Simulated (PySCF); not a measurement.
**What binds to boron trichloride, and how strongly**

Gas-phase complexes of boron trichloride, each in one structure from a short search with a few starts, optimised by PBE0-D3(BJ)/def2-SVPD; other ways of binding may lie lower. Energies in kcal/mol, wB97M-D3(BJ)/def2-SVPD, counterpoise-corrected (PySCF): interaction is complex less parts frozen as they stand in it, binding adds what it costs to deform them. Contacts are written partner···boron trichloride; electrostatic, Pauli and orbital are terms of the uncorrected same energy, whose rest is dispersion or correlation.

2 other partners are left out, for which the search missed the form known or expected to bind best.

Frequency runs check only 4 of the 7 structures; these show no clear imaginary mode. 1 further partner within 0.25 kcal/mol of a listed one is not ranked.

**Question.** Order these partners of boron trichloride by binding energy, strongest first: acetylene, acetonitrile, dimethyl sulfide, formaldehyde, methylamine, dimethyl ether, hydrogen cyanide.

**Answer.** methylamine (-35.3), dimethyl sulfide (-16.9), dimethyl ether (-15.8), acetonitrile (-11.1), formaldehyde (-8.2), hydrogen cyanide (-3.0), acetylene (-2.4).
| partner | contact | distance (Å) | binding | interaction | electrostatic | Pauli | orbital |
| --- | --- | --- | --- | --- | --- | --- | --- |
| methylamine | N···B | 1.61 | -35.3 | -60.7 | -131.7 | 193.7 | -120.8 |
| dimethyl sulfide | S···B | 2.00 | -16.9 | -39.3 | -90.5 | 149.2 | -95.6 |
| dimethyl ether | O···B | 1.61 | -15.8 | -40.9 | -98.9 | 150.6 | -90.5 |
| acetonitrile | N···B | 1.56 | -11.1 | -34.2 | -100.2 | 180.5 | -114.7 |
| formaldehyde | O···B | 1.63 | -8.2 | -27.5 | -83.0 | 136.9 | -80.4 |
| hydrogen cyanide | N···B | 2.87 | -3.0 | -3.2 | -5.1 | 5.1 | -3.2 |
| acetylene | C···B | 3.36 | -2.4 | -2.5 | -2.7 | 2.9 | -1.8 |

Timing: 12 timed runs behind this (inputs of 7 to 13 atoms) needed 19 s to 22 min of wall time each (median 83 s), on one thread of various AMD EPYC, Arm Neoverse and Intel Xeon processors. The hosts were shared, so the times are rough.
